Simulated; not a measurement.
Input (B2PLYP/def2-TZVPD):

Input:
```yaml
crystal:
  periodic: [false, false, false]
  atoms:
    - {symbol: O, position_ang: [0.32344914, 1.28933772, 0.33469062]}
    - {symbol: C, position_ang: [-0.06628347, 0.13205167, 0.02906921]}
    - {symbol: N, position_ang: [0.99352240, -0.76892505, -0.43544358]}
    - {symbol: C, position_ang: [-1.34549177, -0.39777089, 0.05614525]}
    - {symbol: H, position_ang: [0.80714627, -1.72470693, -0.15261941]}
    - {symbol: H, position_ang: [-1.55170757, -1.39883087, -0.30543238]}
    - {symbol: H, position_ang: [-2.18037315, 0.23739520, 0.32008866]}
    - {symbol: H, position_ang: [1.85333598, -0.45176843, -0.00274350]}
basis:
  gaussian:
    orbitals: def2-TZVPD
hamiltonian:
  xc: {name: B2PLYP}
total_charge: -1
magnetization: {spin_polarized: false}
correlation: {electrons: outside_noble_gas}
```

End of the output:

```
WARN dft: RAYON_NUM_THREADS=4 ignored (pool sized by the plan → 4); use --threads N
Functional definition: B2PLYP
integrals: 0.28 GiB planned
1264 factors; integrals over basis functions are off by at most 1.1e-3 eV
mean field: 0.97 GiB planned
mean field evaluation 1: about -5663.9601 eV, gradient 4.0e1 eV
mean field evaluation 2: about -5663.9592 eV, gradient 4.0e1 eV
mean field evaluation 4: about -5667.2627 eV, gradient 3.8e0 eV
mean field evaluation 8: about -5667.2879 eV, gradient 3.5e-1 eV
mean field evaluation 16: about -5667.2883 eV, gradient 6.5e-5 eV
mean field -5667.28826990 eV, -208.2690024929 hartree, gradient 5.7e-6 eV, S^2 0.000000; 0 other end points of the search recorded, 0 dependent functions left out
4 core orbitals not correlated
reference -5667.28843285 eV, -208.2690084812 hartree; 12, 12 occupied and 171, 171 virtual orbitals, 1264 factors
second order -26.06750058 eV of doubles, -0.00000000 eV of singles
Total energy: -5674.32665801 eV, -208.5276584850 hartree
```
